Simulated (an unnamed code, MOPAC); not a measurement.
Reaction (SMILES): O=[O+][O-] + 3 [H][H] (H2) → 3 O (H2O)

Wanted: energy of full hydrogenation (enthalpy at 298 K), in kcal/mol. Terms: no spin-orbit coupling; non-relativistic; 6-31G* and kin with 6d, 5d where marked; dispersion terms only where a functional's name holds one. Ab initio and DFT rows: single points at B3LYP-D3(BJ) geometries (unnamed code), with unscaled harmonic terms from B3LYP/6-31G* at its own minima. Semi-empirical rows: MOPAC heats of formation at their own minima for 298 K.

| species | coefficient | E at B3LYP/6-31G* (unnamed code), Eh | E at PBE0/def2-TZVPD (unnamed code), Eh | H(298 K) - E, kcal/mol | heat of formation at AM1 (MOPAC), kcal/mol |
|---|---|---|---|---|---|
| O=[O+][O-] | -1 | -225.40620 | -225.28002 | 7.08 | 37.69 |
| [H][H] (H2) | -3 | -1.17549 | -1.16825 | 8.44 | -5.18 |
| O (H2O) | +3 | -76.40884 | -76.38086 | 15.65 | -59.25 |

Measured values: Active Thermochemical Tables 1.112 (ions: stationary electron), as tabulated in the package chemicals; they hold spin-orbit and core effects, anharmonicity.  Value to compare with, the measured value: -207.3 kcal/mol. 1 Eh = 627.5095 kcal/mol.

Question: Work the quantity out at each level, and compare with the measured value.

Answer: 
- B3LYP/6-31G*: the sum of coefficient times E is -0.29385 Eh, or -184.39 kcal/mol; the thermal terms add 14.55. Result: -169.8 kcal/mol. Its error against the measured value is 37.5 kcal/mol.
- PBE0/def2-TZVPD: the sum of coefficient times E is -0.35781 Eh, or -224.53 kcal/mol; the thermal terms add 14.55. Result: -210.0 kcal/mol. Its error against the measured value is -2.7 kcal/mol.
- AM1: the sum of coefficient times heat of formation is -199.90 kcal/mol; it needs no thermal term. Its error against the measured value is 7.4 kcal/mol.
